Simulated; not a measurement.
# Ge (I4₁/amd, No. 141; start mp-78; another form than the element's usual one): properties by level of theory

```
level (code)         lattice constant a (Å)  lattice parameter c (Å)
-------------------  ----------------------  -----------------------
PBE                          5.207                    2.846
PBE-D3(BJ)                       ?                    2.802
r²SCAN                       5.147                    2.818
r²SCAN-D4                    5.126                    2.804
```

Problem. Complete the blanks.

Solution. 
- PBE-D3(BJ), lattice constant a (Å): 5.141

Caveats: the relaxation could not lower the start's symmetry, so the cell can be a saddle point above a distorted one (PBE, PBE-D3(BJ), r²SCAN, r²SCAN-D4). The program's density-functional and Hartree–Fock values are scalar-relativistic unless marked +SOC, with PAW data made under PBE.

A start named mp-… is a Materials Project structure, which can be a computed phase never made.
